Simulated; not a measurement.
## Rock-salt EuO

All values below come from r²SCAN (PAW).

Settings: plane-wave cutoff 560 eV, 12×12×12 k mesh, Fermi–Dirac smearing 0.01 eV, spin-polarised with parallel moments, scalar-relativistic PAW data made under PBE.

Cell: measured lattice: a = b = c = 5.144 Å, α = β = γ = 90.00°.

```json
{
  "magnetic moment (largest site, within a sphere)": "6.69 μB"
}
```

Note: the gap of the solid is closed in this run; the 4f shell is treated without U or exact exchange, so its levels and filling can be wrong; this level leaves the solid without a gap, although one is measured; cell and atoms aren't relaxed at this level (pressure -5.2 GPa).

Moments are spin moments.

Spin–orbit coupling is not included; it can open a gap where bands touch, and shift volumes and moduli.

Computed values are for the static lattice.
